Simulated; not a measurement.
Compare A (`OC(O)=CF`) with its isomer B (`O=CC(O)F`).

Isolated molecules relaxed with PBE0-D4/def2-TZVP; ΔE leaves out vibrations. CCSD(T)/CBS adds triple-zeta CCSD(T) − MP2 to the extrapolated MP2 energy (def2 sets, frozen cores). DFT in def2-TZVPP. B3LYP here is the variant with VWN-RPA as its local correlation; programs differ in this. Each species was taken in one conformer, which may not be the lowest.

A:

```xyz
8

O     0.1118    1.1939    0.7027
C    -0.0518    0.2114   -0.2049
O    -0.4614    0.6595   -1.3987
C     0.1887   -1.0740    0.0319
F     0.6806   -1.4101    1.2532
H     0.3674    0.7923    1.5419
H    -0.8870    1.5135   -1.2650
H     0.0516   -1.8865   -0.6612
```

B:

Z-matrix (Å, degrees):
```
C
C 1 1.527
F 1 1.392 2 104.0
O 1 1.350 2 111.6 3 -120.9
H 1 1.095 2 112.6 3 114.6
O 2 1.198 1 120.8 3 116.3
H 2 1.105 1 116.5 3 -60.8
H 4 0.970 1 107.5 2 19.4
```

Which is lower in electronic energy at CCSD(T)/CBS, and by how much? (Best estimate.)

The program gave: B, by 10.6 kcal/mol.

Give E(B) − E(A) in kcal/mol with PBE0-D4, B3LYP-D4, HF/def2-TZVPP, r2SCAN-D4, BLYP-D4, B3LYP, CCSD/def2-TZVPP. (An estimate is asked.)

The calculation gave: PBE0-D4 -8.7, B3LYP-D4 -9.8, HF/def2-TZVPP -12.8, r2SCAN-D4 -9.2, BLYP-D4 -10.4, B3LYP -9.8, CCSD/def2-TZVPP -11.9. None reverses the order clearly.

Does the order hold for the free energy at 298.15 K (harmonic terms from PBE0-D4)? (Best estimate.)

Computed: Yes: G(B) − G(A) = -10.3 kcal/mol, for one conformer each.

Largest T1 diagnostic: 0.014.

In def2-TZVPP, CCSD(T) changes the Hartree–Fock value by +0.8 kcal/mol (the triples alone add −0.1 kcal/mol) and MP2 changes it by +0.8 kcal/mol. At CCSD(T), def2-SVP lies −3.8 kcal/mol from the extrapolated value and def2-TZVPP −1.3 kcal/mol.

Wall-clock times of runs on species here (8 atoms): BLYP-D4/def2-TZVPP single point (2 runs), 1.1 to 2 s each; PBE0-D4/def2-TZVPP single point (2 runs), 1.6 to 2.7 s each; r2SCAN-D4/def2-TZVPP single point (2 runs), 2.4 to 4.5 s each; CCSD(T)/def2-SVP single point (2 runs), 2.7 to 4.4 s each; CCSD(T)/def2-TZVPP single point (2 runs), 53 s to 1.7 min each; PBE0-D4/def2-TZVP vibrational analysis (2 runs), 64 to 94 s each. They ran on 2 threads of Arm Neoverse V2 or Intel Xeon Platinum 8581C. The hosts were shared, and the program was a development build.
